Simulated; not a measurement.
We consider hcp Y, described by HSE06 (plane waves, PAW).

An unreconstructed slab of the (11-20) face, in its r²SCAN geometry and not relaxed again under HSE06, has 12 atoms, two equal faces of 36.491 Å² each and an energy of -46207.7099 eV. A bulk cell of 4 atoms with the same orientation and in-plane k mesh has -15404.1699 eV. Energies are extrapolated to zero smearing.

Run with plane-wave cutoff 500 eV, 6×4×1 k mesh (along the axes of the cell as run), Fermi–Dirac smearing 0.1 eV, scalar-relativistic PAW data made under PBE.

Worked out: γ = (E_slab − N E_bulk per atom)/2A = [-46207.7099 − 12 × (-15404.1699/4)]/(2 × 36.491) = 0.0658 eV/Å². With 16.022 J/m² per eV/Å² this is 1.05 J/m², or 2.40 eV per surface cell and face.

Note: exact exchange on metals is sensitive to the k mesh and can open a false gap; the run warned that its exchange threshold was loose for the stress.
